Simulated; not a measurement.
## Nudged elastic band run: CH6BCl

input.yaml

```yaml
crystal:
  periodic: [false, false, false]
  atoms:
    - { symbol: B, position_ang: [-0.21533, 0.493186, 0.224104] }
    - { symbol: Cl, position_ang: [-0.339052, 0.642612, 1.978459] }
    - { symbol: H, position_ang: [0.887052, 0.657554, -0.235518] }
    - { symbol: C, position_ang: [-1.461316, 0.19949, -0.652728] }
    - { symbol: H, position_ang: [-2.379771, -0.026364, -0.093776] }
    - { symbol: H, position_ang: [-1.644634, 1.086188, -1.289416] }
    - { symbol: H, position_ang: [-1.244176, -0.620184, -1.359514] }
    - { symbol: H, position_ang: [0.534364, -2.706722, 0.214215] }
    - { symbol: H, position_ang: [0.506063, -2.396359, 0.909777] }
basis:
  gaussian: { orbitals: cc-pVDZ }
hamiltonian:
  xc: pbe0
  dispersion: d4
neb:
  order_check: false
  images: 7
  f_tol: 0.05
  max_iterations: 60
  max_displacement: 0.5
  optimiser: fire
  final_atoms:
    - { symbol: B, position_ang: [-0.0271626, -0.45227924, -0.4527052] }
    - { symbol: Cl, position_ang: [-0.07783842, -0.20477086, 2.29410177] }
    - { symbol: H, position_ang: [0.94937789, 0.25962361, -0.52606875] }
    - { symbol: C, position_ang: [-1.44579474, 0.09190766, -0.80495829] }
    - { symbol: H, position_ang: [-2.28075143, -0.4846247, -0.37981953] }
    - { symbol: H, position_ang: [-1.59289658, 1.16507015, -0.61307764] }
    - { symbol: H, position_ang: [-1.51605454, -0.03605381, -1.9067431] }
    - { symbol: H, position_ang: [0.15207419, -1.64369831, -0.30593592] }
    - { symbol: H, position_ang: [0.48224623, -1.3657735, 2.39080965] }
  initial_path:
    images:
      - { positions_ang: [[-0.21533, 0.493186, 0.224104], [-0.339052, 0.642612, 1.978459], [0.887052, 0.657554, -0.235518], [-1.461316, 0.19949, -0.652728], [-2.379771, -0.026364, -0.093776], [-1.644634, 1.086188, -1.289416], [-1.244176, -0.620184, -1.359514], [0.534364, -2.706722, 0.214215], [0.506063, -2.396359, 0.909777]] }
      - { positions_ang: [[-0.15885094, 0.36451034, 0.16640731], [-0.24183537, 0.46842414, 2.03452631], [0.92271981, 0.48097743, -0.3317231], [-1.44302108, 0.15929823, -0.68483903], [-2.27897769, -0.23850048, -0.20907024], [-1.72234267, 1.04824093, -1.08016017], [-1.2341714, -0.4405053, -1.48817207], [0.40863181, -2.39059449, 0.27113505], [0.39104754, -2.1224498, 1.01749895]] }
      - { positions_ang: [[-0.10237189, 0.23583468, 0.10871062], [-0.14461874, 0.29423629, 2.09059361], [0.95838761, 0.30440086, -0.4279282], [-1.42472616, 0.11910645, -0.71695006], [-2.17818438, -0.45063697, -0.32436449], [-1.80005134, 1.01029386, -0.87090433], [-1.22416681, -0.26082661, -1.61683014], [0.28289962, -2.07446698, 0.3280551], [0.27603209, -1.8485406, 1.12522089]] }
      - { positions_ang: [[-0.04589283, 0.10715903, 0.05101393], [-0.04740211, 0.12004843, 2.14666092], [0.99405542, 0.12782429, -0.5241333], [-1.40643125, 0.07891468, -0.7490611], [-2.07739107, -0.66277345, -0.43965873], [-1.87776001, 0.97234679, -0.6616485], [-1.21416221, -0.08114791, -1.7454882], [0.15716743, -1.75833947, 0.38497515], [0.16101663, -1.57463139, 1.23294284]] }
      - { positions_ang: [[0.01058622, -0.02151663, -0.00668276], [0.04981452, -0.05413943, 2.20272822], [1.02972322, -0.04875227, -0.6203384], [-1.38813633, 0.03872291, -0.78117213], [-1.97659776, -0.87490993, -0.55495298], [-1.95546868, 0.93439972, -0.45239266], [-1.20415762, 0.09853079, -1.87414627], [0.03143524, -1.44221196, 0.4418952], [0.04600118, -1.30072219, 1.34066479]] }
      - { positions_ang: [[0.00114902, -0.12920728, -0.11818837], [0.01790129, -0.09179728, 2.22557161], [1.00963689, 0.0283417, -0.59677099], [-1.40255093, 0.0520191, -0.78711867], [-2.05263618, -0.77733862, -0.51116961], [-1.86482566, 0.99206733, -0.49256391], [-1.28213185, 0.06488464, -1.88229548], [0.06159497, -1.49258355, 0.25493742], [0.15506244, -1.31698502, 1.603201]] }
      - { positions_ang: [[-0.00828819, -0.23689793, -0.22969398], [-0.01401195, -0.12945514, 2.248415], [0.98955056, 0.10543567, -0.57320358], [-1.41696553, 0.06531529, -0.79306521], [-2.12867459, -0.67976731, -0.46738625], [-1.77418263, 1.04973493, -0.53273515], [-1.36010608, 0.03123849, -1.89044469], [0.09175471, -1.54295514, 0.06797964], [0.2641237, -1.33324785, 1.86573722]] }
      - { positions_ang: [[-0.01772539, -0.34458858, -0.34119959], [-0.04592518, -0.167113, 2.27125838], [0.96946422, 0.18252964, -0.54963616], [-1.43138014, 0.07861147, -0.79901175], [-2.20471301, -0.58219601, -0.42360289], [-1.68353961, 1.10740254, -0.5729064], [-1.43808031, -0.00240766, -1.89859389], [0.12191445, -1.59332673, -0.11897814], [0.37318497, -1.34951068, 2.12827344]] }
      - { positions_ang: [[-0.0271626, -0.45227924, -0.4527052], [-0.07783842, -0.20477086, 2.29410177], [0.94937789, 0.25962361, -0.52606875], [-1.44579474, 0.09190766, -0.80495829], [-2.28075143, -0.4846247, -0.37981953], [-1.59289658, 1.16507015, -0.61307764], [-1.51605454, -0.03605381, -1.9067431], [0.15207419, -1.64369831, -0.30593592], [0.48224623, -1.3657735, 2.39080965]] }
```

Launched with:

```bash
$ dft run input.yaml --threads 1 --pin off --max-ram 2048MiB --backend cpu --events-out ev --progress --plain --runs-dir out
```

Output, in part (warnings, iteration lines, the closing report on the highest movable image, with atoms numbered from 0):

```
NEB end point (image 0): max|allowed force component| = 1.422e-2 eV/Å (the criterion of neb.relax_end_points is 1.000e-2)
NEB end point (image 8): max|allowed force component| = 1.188e-2 eV/Å (the criterion of neb.relax_end_points is 1.000e-2)
NEB iter   1: max|band force component| = 5.565e0 eV/Å  barrier→ = 2.3593 eV  barrier← = 1.5502 eV  Δτ_max = 0.0870 Å  (216 SCF iters)
NEB iter   2: max|band force component| = 2.810e0 eV/Å  barrier→ = 2.0424 eV  barrier← = 1.2333 eV  Δτ_max = 0.1056 Å  (192 SCF iters)
NEB iter   3: max|band force component| = 3.237e0 eV/Å  barrier→ = 1.6608 eV  barrier← = 0.8517 eV  Δτ_max = 0.0161 Å  (192 SCF iters)
NEB iter   4: max|band force component| = 2.417e0 eV/Å  barrier→ = 1.6303 eV  barrier← = 0.8212 eV  Δτ_max = 0.0285 Å  (176 SCF iters)
NEB iter   5: max|band force component| = 1.317e0 eV/Å  barrier→ = 1.5746 eV  barrier← = 0.7655 eV  Δτ_max = 0.0339 Å  (193 SCF iters)
NEB iter   6: max|band force component| = 1.126e0 eV/Å  barrier→ = 1.4987 eV  barrier← = 0.6896 eV  Δτ_max = 0.0048 Å  (190 SCF iters)
NEB iter   7: max|band force component| = 1.108e0 eV/Å  barrier→ = 1.4778 eV  barrier← = 0.6687 eV  Δτ_max = 0.0095 Å  (149 SCF iters)
NEB iter   8: max|band force component| = 1.075e0 eV/Å  barrier→ = 1.4375 eV  barrier← = 0.6283 eV  Δτ_max = 0.0141 Å  (156 SCF iters)
NEB iter   9: max|band force component| = 1.027e0 eV/Å  barrier→ = 1.3801 eV  barrier← = 0.5710 eV  Δτ_max = 0.0185 Å  (169 SCF iters)
NEB iter  10: max|band force component| = 9.690e-1 eV/Å  barrier→ = 1.3096 eV  barrier← = 0.5005 eV  Δτ_max = 0.0226 Å  (173 SCF iters)
NEB iter  11: max|band force component| = 9.029e-1 eV/Å  barrier→ = 1.2321 eV  barrier← = 0.4230 eV  Δτ_max = 0.0261 Å  (171 SCF iters)
NEB iter  12: max|band force component| = 8.321e-1 eV/Å  barrier→ = 1.1993 eV  barrier← = 0.3902 eV  Δτ_max = 0.0325 Å  (169 SCF iters)
NEB iter  13: max|band force component| = 7.516e-1 eV/Å  barrier→ = 1.1632 eV  barrier← = 0.3541 eV  Δτ_max = 0.0396 Å  (184 SCF iters)
NEB iter  14: max|band force component| = 6.613e-1 eV/Å  barrier→ = 1.1259 eV  barrier← = 0.3167 eV  Δτ_max = 0.0036 Å  (181 SCF iters)
NEB iter  15: max|band force component| = 6.442e-1 eV/Å  barrier→ = 1.1225 eV  barrier← = 0.3134 eV  Δτ_max = 0.0071 Å  (144 SCF iters)
NEB iter  16: max|band force component| = 6.117e-1 eV/Å  barrier→ = 1.1161 eV  barrier← = 0.3070 eV  Δτ_max = 0.0104 Å  (152 SCF iters)
NEB iter  17: max|band force component| = 5.670e-1 eV/Å  barrier→ = 1.1074 eV  barrier← = 0.2982 eV  Δτ_max = 0.0135 Å  (151 SCF iters)
NEB iter  18: max|band force component| = 5.138e-1 eV/Å  barrier→ = 1.0968 eV  barrier← = 0.2877 eV  Δτ_max = 0.0164 Å  (152 SCF iters)
NEB iter  19: max|band force component| = 4.683e-1 eV/Å  barrier→ = 1.0853 eV  barrier← = 0.2761 eV  CI = image 5  Δτ_max = 0.0188 Å  (159 SCF iters)
NEB iter  20: max|band force component| = 4.412e-1 eV/Å  barrier→ = 1.0741 eV  barrier← = 0.2649 eV  CI = image 5  Δτ_max = 0.0238 Å  (163 SCF iters)
NEB iter  21: max|band force component| = 4.045e-1 eV/Å  barrier→ = 1.0633 eV  barrier← = 0.2542 eV  CI = image 5  Δτ_max = 0.0295 Å  (177 SCF iters)
NEB iter  22: max|band force component| = 3.607e-1 eV/Å  barrier→ = 1.0551 eV  barrier← = 0.2460 eV  CI = image 5  Δτ_max = 0.0359 Å  (175 SCF iters)
NEB iter  23: max|band force component| = 3.157e-1 eV/Å  barrier→ = 1.0528 eV  barrier← = 0.2436 eV  CI = image 5  Δτ_max = 0.0424 Å  (179 SCF iters)
NEB iter  24: max|band force component| = 3.405e-1 eV/Å  barrier→ = 1.0607 eV  barrier← = 0.2516 eV  CI = image 5  Δτ_max = 0.0479 Å  (181 SCF iters)
NEB iter  25: max|band force component| = 3.845e-1 eV/Å  barrier→ = 1.0840 eV  barrier← = 0.2748 eV  CI = image 5  Δτ_max = 0.0542 Å  (183 SCF iters)
NEB iter  26: max|band force component| = 5.905e-1 eV/Å  barrier→ = 1.1250 eV  barrier← = 0.3159 eV  CI = image 5  Δτ_max = 0.0100 Å  (183 SCF iters)
NEB iter  27: max|band force component| = 5.317e-1 eV/Å  barrier→ = 1.1209 eV  barrier← = 0.3118 eV  CI = image 5  Δτ_max = 0.0190 Å  (158 SCF iters)
NEB iter  28: max|band force component| = 4.275e-1 eV/Å  barrier→ = 1.1136 eV  barrier← = 0.3044 eV  CI = image 5  Δτ_max = 0.0072 Å  (156 SCF iters)
NEB iter  29: max|band force component| = 4.014e-1 eV/Å  barrier→ = 1.1099 eV  barrier← = 0.3008 eV  CI = image 5  Δτ_max = 0.0140 Å  (152 SCF iters)
NEB iter  30: max|band force component| = 3.468e-1 eV/Å  barrier→ = 1.1030 eV  barrier← = 0.2938 eV  CI = image 5  Δτ_max = 0.0059 Å  (155 SCF iters)
NEB iter  31: max|band force component| = 3.215e-1 eV/Å  barrier→ = 1.0998 eV  barrier← = 0.2906 eV  CI = image 5  Δτ_max = 0.0114 Å  (147 SCF iters)
NEB iter  32: max|band force component| = 2.701e-1 eV/Å  barrier→ = 1.0938 eV  barrier← = 0.2847 eV  CI = image 5  Δτ_max = 0.0047 Å  (158 SCF iters)
NEB iter  33: max|band force component| = 2.472e-1 eV/Å  barrier→ = 1.0913 eV  barrier← = 0.2822 eV  CI = image 5  Δτ_max = 0.0091 Å  (142 SCF iters)
NEB iter  34: max|band force component| = 2.021e-1 eV/Å  barrier→ = 1.0867 eV  barrier← = 0.2776 eV  CI = image 5  Δτ_max = 0.0037 Å  (151 SCF iters)
NEB iter  35: max|band force component| = 1.838e-1 eV/Å  barrier→ = 1.0849 eV  barrier← = 0.2758 eV  CI = image 5  Δτ_max = 0.0072 Å  (146 SCF iters)
NEB iter  36: max|band force component| = 1.615e-1 eV/Å  barrier→ = 1.0816 eV  barrier← = 0.2725 eV  CI = image 5  Δτ_max = 0.0029 Å  (150 SCF iters)
NEB iter  37: max|band force component| = 1.531e-1 eV/Å  barrier→ = 1.0803 eV  barrier← = 0.2712 eV  CI = image 5  Δτ_max = 0.0027 Å  (145 SCF iters)
NEB iter  38: max|band force component| = 1.450e-1 eV/Å  barrier→ = 1.0791 eV  barrier← = 0.2700 eV  CI = image 5  Δτ_max = 0.0051 Å  (137 SCF iters)
NEB iter  39: max|band force component| = 1.302e-1 eV/Å  barrier→ = 1.0771 eV  barrier← = 0.2679 eV  CI = image 5  Δτ_max = 0.0073 Å  (139 SCF iters)
NEB iter  40: max|band force component| = 1.231e-1 eV/Å  barrier→ = 1.0745 eV  barrier← = 0.2654 eV  CI = image 5  Δτ_max = 0.0091 Å  (150 SCF iters)
NEB iter  41: max|band force component| = 1.127e-1 eV/Å  barrier→ = 1.0720 eV  barrier← = 0.2629 eV  CI = image 5  Δτ_max = 0.0110 Å  (150 SCF iters)
NEB iter  42: max|band force component| = 9.768e-2 eV/Å  barrier→ = 1.0700 eV  barrier← = 0.2608 eV  CI = image 5  Δτ_max = 0.0126 Å  (151 SCF iters)
NEB iter  43: max|band force component| = 7.756e-2 eV/Å  barrier→ = 1.0684 eV  barrier← = 0.2593 eV  CI = image 5  Δτ_max = 0.0152 Å  (153 SCF iters)
NEB iter  44: max|band force component| = 7.024e-2 eV/Å  barrier→ = 1.0671 eV  barrier← = 0.2580 eV  CI = image 5  Δτ_max = 0.0015 Å  (154 SCF iters)
NEB iter  45: max|band force component| = 6.744e-2 eV/Å  barrier→ = 1.0667 eV  barrier← = 0.2576 eV  CI = image 5  Δτ_max = 0.0030 Å  (127 SCF iters)
NEB iter  46: max|band force component| = 6.337e-2 eV/Å  barrier→ = 1.0660 eV  barrier← = 0.2569 eV  CI = image 5  Δτ_max = 0.0044 Å  (134 SCF iters)
NEB iter  47: max|band force component| = 5.615e-2 eV/Å  barrier→ = 1.0651 eV  barrier← = 0.2560 eV  CI = image 5  Δτ_max = 0.0056 Å  (135 SCF iters)
NEB iter  48: max|band force component| = 4.903e-2 eV/Å  barrier→ = 1.0641 eV  barrier← = 0.2550 eV  CI = image 5  Δτ_max = 0.0000 Å  (311 SCF iters)
Total energy: -14326.68546376 eV, -526.4959798170 hartree
Atom 0 at    -0.005199    -0.376969    -0.069383 Å, force     0.003226     0.013040     0.012458 eV/Å
Atom 1 at    -0.046811     0.084690     2.081735 Å, force    -0.036531    -0.007006    -0.019575 eV/Å
Atom 2 at     1.057774     0.083114    -0.387319 Å, force     0.002162     0.023982     0.021593 eV/Å
Atom 3 at    -1.392757    -0.012188    -0.707087 Å, force     0.002518     0.002176     0.007746 eV/Å
Atom 4 at    -2.183079    -0.757479    -0.537415 Å, force    -0.014606     0.021495     0.046652 eV/Å
Atom 5 at    -1.754861     0.959896    -0.335376 Å, force     0.030164     0.016304    -0.018606 eV/Å
Atom 6 at    -1.260920     0.102238    -1.797059 Å, force    -0.005267    -0.047895     0.004212 eV/Å
Atom 7 at     0.144230    -1.624145     0.219147 Å, force     0.018318    -0.000483    -0.024174 eV/Å
Atom 8 at     0.084823    -1.129757     1.228360 Å, force     0.000016    -0.021613    -0.030305 eV/Å
Dipole moment:    -0.081245    -0.207161    -0.153178 e Å
```

The run converged. The order of the stationary point at the top wasn't checked. The orbitals stay closed-shell, which can raise the energy where a bond breaks towards radicals; this wasn't checked here.

Final band (atoms are numbered from 1 in the order of the input):

| image | path coordinate (Å) | energy (eV) | B1–Cl2 (Å) | H8–H9 (Å) | B1–H8 (Å) |
| --- | --- | --- | --- | --- | --- |
| 0 | 0.00 | 0.00 | 1.77 | 0.76 | 3.29 |
| 1 | 0.65 | 0.01 | 1.77 | 0.76 | 2.87 |
| 2 | 1.29 | 0.05 | 1.77 | 0.76 | 2.56 |
| 3 | 1.93 | 0.18 | 1.79 | 0.76 | 2.15 |
| 4 | 2.56 | 0.50 | 1.87 | 0.80 | 1.58 |
| 5 | 3.19 | 1.06 | 2.20 | 1.13 | 1.29 |
| 6 | 3.76 | 0.88 | 2.66 | 1.60 | 1.23 |
| 7 | 4.33 | 0.83 | 2.77 | 2.11 | 1.22 |
| 8 | 4.91 | 0.81 | 2.76 | 2.73 | 1.21 |

Run time: 14 min on 1 thread of Arm Neoverse V1, on a shared host, peak memory 0.14 GiB.
